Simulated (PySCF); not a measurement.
Gas-phase reaction: 3 C₄H₈ (1-butene) + 4 CH₃OH → 2 CH₃COOH + 4 C₃H₈

Computed with PySCF and rigid-rotor harmonic-oscillator thermochemistry at 1 bar. 'Table' is the NASA 1993 thermochemical table (part measured, part estimated). † marks an energy on the PBE0/def2-TZVP geometry and frequencies; other levels use their own. MP2 and CCSD(T) freeze the core. 6-31G* has spherical d functions here. All species are closed-shell singlets. B3LYP is the form with VWN-RPA correlation. For this reaction the table lies outside the span of B3LYP, M06-2X, MP2, PBE0, r2SCAN, ωB97M-V, ωB97X-V in their largest bases here; which side is off was not settled. MP2 isn't extrapolated to the basis-set limit. CCSD(T) isn't extrapolated to the basis-set limit.

```
level              ΔH°(298 K), kJ
-----------------  --------------
table                      -477.8
B3LYP/6-31G*               -572.5
B3LYP/def2-TZVP†              [?]
BLYP/def2-TZVP†            -479.1
CCSD(T)/def2-SVP†          -555.7
MP2/def2-TZVPP†               [?]
PBE/def2-TZVP†             -523.3
PBE0/def2-QZVP†               [?]
LDA/def2-TZVP†                [?]
```

Task: Some entries are withheld; supply them.

Result: 
- B3LYP/def2-TZVP†, ΔH°(298 K), kJ: -491.0
- MP2/def2-TZVPP†, ΔH°(298 K), kJ: -508.8
- PBE0/def2-QZVP†, ΔH°(298 K), kJ: -512.0
- LDA/def2-TZVP†, ΔH°(298 K), kJ: -568.0
